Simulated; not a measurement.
Task: a saddle search for pyramidal inversion of H3OPSi, SMILES O1[SiH2]P1, with the program through its Python package. Give the script and its output. Level of theory (for the species named): Hartree-Fock, 6-31G* basis, multiplicity 1.

| atom | x (Å) | y (Å) | z (Å) |
| --- | --- | --- | --- |
| O | 0.7262 | -0.8927 | 0.1968 |
| Si | -0.3905 | 0.0361 | -0.6799 |
| P | -0.1264 | -0.3442 | 1.4702 |
| H | -1.1809 | -0.8555 | -1.4761 |
| H | 0.3188 | 1.1815 | -1.3181 |
| H | 0.6948 | 0.8107 | 1.7609 |

`run_ts.py`
```python
import itertools

import dft as az
from ase.data import atomic_numbers, covalent_radii
import numpy as np

h3opsi = (
    az.Crystal.molecule()
    .atom("O", (0.7262, -0.8927, 0.1968))
    .atom("Si", (-0.3905, 0.0361, -0.6799))
    .atom("P", (-0.1264, -0.3442, 1.4702))
    .atom("H", (-1.1809, -0.8555, -1.4761))
    .atom("H", (0.3188, 1.1815, -1.3181))
    .atom("H", (0.6948, 0.8107, 1.7609))
)

calculation = (
    h3opsi.calculation()
    .basis(gaussian="6-31G*")
    .functional("hf")
)
symbols = [site.symbol for site in h3opsi.cartesian_sites]
start = np.array([site.position_ang for site in h3opsi.cartesian_sites], dtype=float)
summary = calculation.relax(force_tolerance=0.005).run().report
end = np.array(summary["positions_ang"])

a, b, d = end[[0, 1, 5]]
normal = np.cross(b - a, d - a)
normal /= np.linalg.norm(normal)
flat = end.copy()
flat[2] -= 0.8 * ((end[2] - a) @ normal) * normal
guess = np.zeros_like(flat)
guess[2] = normal
near = az.Crystal.molecule()
for symbol, place in zip(symbols, flat):
    near = near.atom(symbol, place.tolist())
search = (
    near.calculation()
    .basis(gaussian="6-31G*")
    .functional("hf")
    .saddle(mode_guess=guess.tolist(), force_tolerance=0.01, max_steps=40)
)
steps = []
top = search.session().plan().execute(on_event=lambda e: steps.append(e["data"]) if e["event"] == "saddle_step" else None).report
for s in steps:
    print(f"step {s['step']:2d}  E = {s['lagrangian_ev']:.5f} eV  force {s['allowed_force_max_ev_ang']:.4f} eV/A  curvature {s['curvature_ev_ang2']:.3f} eV/A^2")
print(f"minimum {summary['free_energy_ev']:.5f} eV, saddle {top['free_energy_ev']:.5f} eV")
print(f"electronic barrier {(top['free_energy_ev'] - summary['free_energy_ev']):.2f} eV")
saddle = np.array(top["positions_ang"])
radius = [covalent_radii[atomic_numbers[s]] for s in symbols]
span = lambda where, i, j: np.linalg.norm(where[i] - where[j])
bonded = [(i, j) for i, j in itertools.combinations(range(len(symbols)), 2) if min(span(end, i, j), span(saddle, i, j)) < 1.2 * (radius[i] + radius[j])]
print("pair        before    after (A)")
for i, j in bonded:
    print(f"{symbols[i]}{i}-{symbols[j]}{j}".ljust(10), f"{span(end, i, j):8.4f} {span(saddle, i, j):8.4f}")
```

```console
$ python run_ts.py
step  1  E = -19208.38125 eV  force 20.0553 eV/A  curvature -72.799 eV/A^2
step  2  E = -19211.17800 eV  force 9.9680 eV/A  curvature -74.951 eV/A^2
step  3  E = -19212.96425 eV  force 5.9111 eV/A  curvature -46.222 eV/A^2
step  4  E = -19214.04926 eV  force 2.1571 eV/A  curvature -30.931 eV/A^2
step  5  E = -19214.49854 eV  force 1.6351 eV/A  curvature -18.992 eV/A^2
step  6  E = -19214.66744 eV  force 1.9121 eV/A  curvature -17.946 eV/A^2
step  7  E = -19214.64113 eV  force 1.6241 eV/A  curvature -19.384 eV/A^2
step  8  E = -19214.70706 eV  force 1.3223 eV/A  curvature -18.447 eV/A^2
step  9  E = -19214.81427 eV  force 0.9319 eV/A  curvature -16.871 eV/A^2
step 10  E = -19214.92059 eV  force 0.7836 eV/A  curvature -15.126 eV/A^2
step 11  E = -19214.98467 eV  force 0.5486 eV/A  curvature -15.607 eV/A^2
step 12  E = -19215.00671 eV  force 0.5158 eV/A  curvature -15.263 eV/A^2
step 13  E = -19215.01499 eV  force 0.6050 eV/A  curvature -17.744 eV/A^2
step 14  E = -19215.02294 eV  force 0.1712 eV/A  curvature -17.742 eV/A^2
step 15  E = -19215.02497 eV  force 0.0610 eV/A  curvature -17.651 eV/A^2
step 16  E = -19215.02536 eV  force 0.0271 eV/A  curvature -17.864 eV/A^2
step 17  E = -19215.02540 eV  force 0.0207 eV/A  curvature -17.915 eV/A^2
step 18  E = -19215.02541 eV  force 0.0059 eV/A  curvature -17.949 eV/A^2
minimum -19217.45904 eV, saddle -19215.02541 eV
electronic barrier 2.43 eV
pair        before    after (A)
O0-Si1       1.6529   1.5899
O0-P2        1.7347   1.8575
Si1-P2       2.1596   2.2080
Si1-H3       1.4648   1.4602
Si1-H4       1.4654   1.4602
P2-H5        1.4085   1.3814
```

Notes:
- Total energies depend on the basis set; only differences at equal settings carry meaning.
- The energies are electronic: no zero-point or thermal terms, and the basis set is short of its limit. No separate frequency run checks the order of the saddle point.
- The whole script took 2.5 min on 1 thread of AMD EPYC 7571 (shared host), peak memory 0.2 GiB.
